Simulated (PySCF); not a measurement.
Assignment exercise: C6H8

Mapped SMILES: `[CH:1]#[C:2]/[CH:3]=[CH:4]\[CH2:5][CH3:6]` (H(Xn): hydrogen on atom n).

Theoretical values (PySCF 2.14.0 with density-fitted response routines): GIAO PBE0/pcSseg-1 shieldings, GFN2-xTB geometry. Isolated molecule, fast rotation and ring inversion assumed for equivalent nuclei, single conformer, relativity neglected.

δ = σ(ref) − σ, references computed at the same level: ¹³C and ¹H against TMS.

Question: Assign these signals to the numbered atoms. ¹³C{¹H} NMR (computed): δ 158.5, 113.8, 92.5, 84.7, 29.6, 15.9.

Answer: 
```tsv
δ (ppm)	atoms	environment	reason
158.5	C4	alkene CH	an sp2 carbon of a C=C bond
113.8	C3	alkene CH	–
92.5	C1	terminal alkyne carbon	the triple bond shields along its axis, which puts it between sp3 and sp2 carbons
84.7	C2	alkyne carbon	the triple bond shields along its axis, which puts it between sp3 and sp2 carbons
29.6	C5	allylic sp3 CH2	aliphatic region, no heteroatom directly attached
15.9	C6	methyl carbon	a saturated carbon with 1 carbon neighbour and no heteroatom attached
```

Question: Assign these signals to the numbered atoms. ¹H NMR (400 MHz, computed): δ 6.30 (m, 1H), 5.68 (m, 1H), 2.89 (d, 1H), 2.58 (m, 2H), 1.08 (t, 3H).

Answer: 
| δ (ppm) | atoms | environment | reason |
| --- | --- | --- | --- |
| 6.30 | H(C4) | hydrogen on an alkene CH | a vinylic proton, deshielded by the sp2 carbon and the C=C anisotropy |
| 5.68 | H(C3) | hydrogen on an alkene CH | – |
| 2.89 | H(C1) | hydrogen on a terminal alkyne carbon | it lies on the axis of the triple bond, in its shielding cone |
| 2.58 | H(C5) | hydrogen on an allylic sp3 CH2 | allylic position |
| 1.08 | H(C6) | hydrogen on a methyl carbon | – |

Shifts are as computed. Against solution values, carbons near 30 ppm lie about +3 ppm off and those near 130 ppm about +5 ppm. Of 1211 compounds with measured shifts, 218 miss one by over three times the rms of a fit or turn the order of signals round; such compounds aren't used in these exercises. Multiplicities follow the n + 1 count of equivalent neighbours, as no J values were calculated; m marks all less simple cases, F and P coupling included.

Run time: a run of the PBE0/pcSseg-1 NMR shielding calculation behind this (14 atoms in its input) took 21 s (wall time) on one thread of Intel Xeon at 2.6 GHz, with a peak memory of 0.69 GiB. The host was shared with other jobs.
